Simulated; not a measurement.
**Loss of C2H6: C4H7F → C2HF + C2H6**

Species: C4H7F `C/C=C(/C)F`, singlet; C2HF (fluoroacetylene) `C#CF`, singlet; C2H6 (ethane) `CC`, singlet. This is a balance of energies; it says nothing on the path, which may need atoms to shift.

Shapes, held fixed at every level: PBE0-D4/def2-TZVP. Programs: an electronic-structure code. The zero-point and thermal change to 298 K, harmonic and unscaled (PBE0-D4/def2-TZVP), is -9.7 kJ/mol.

```
                level                    kind  ΔH(298 K) (kJ/mol)  less CCSD(T)/CBS estimate core time (sum over the molecules)
    PBE-D4/def2-TZVPP                     GGA              +252.1                      +11.4                              8.8 s
   PBE0-D4/def2-TZVPP           global hybrid              +261.5                      +20.8                               19 s
r2SCAN0-D4/def2-TZVPP           global hybrid              +263.9                      +23.2                               14 s
   wB97M-V/def2-TZVPP  range-separated hybrid              +245.9                       +5.2                               36 s
        CCSD/def2-SVP   coupled cluster or CI              +239.2                       -1.5                                  –
   CCSD(T)/def2-TZVPP   coupled cluster or CI              +238.3                       -2.4                            3.1 min
 CCSD(T)/CBS estimate   coupled cluster or CI              +240.7                        0.0                             14 min
```

The highest level, CCSD(T)/CBS estimate, gives ΔH(298 K) = +240.7 kJ/mol; the levels span +238.3 to +263.9. The column of differences is taken from that level and isn't an error. No measured value is set beside it here. The CBS estimate extrapolates MP2 from def2-TZVPP and def2-QZVPP and adds CCSD(T) − MP2 in the triple-zeta set, cores frozen. Core time is wall time times threads, on shared x86 and Arm servers, and rough.

Cost: 21 of the runs behind this (inputs of 4 to 12 atoms) needed 0.5 to 74 s of wall time each (median 2.4 s), on 2 to 4 threads of AMD EPYC 7R13 or Intel Xeon 6975P-C (where recorded). Among them: PBE-D4/def2-TZVPP single point (3 runs), 0.75 to 1.2 s each; r2SCAN0-D4/def2-TZVPP single point (3 runs), 0.95 to 2.4 s each; wB97M-V/def2-TZVPP single point (3 runs), 3.8 to 6 s each; PBE0-D4/def2-TZVP vibrational analysis (3 runs), 20 to 74 s each. The times give a sense of scale, and aren't a controlled comparison. Some hosts were shared with other jobs. The program was a development build.
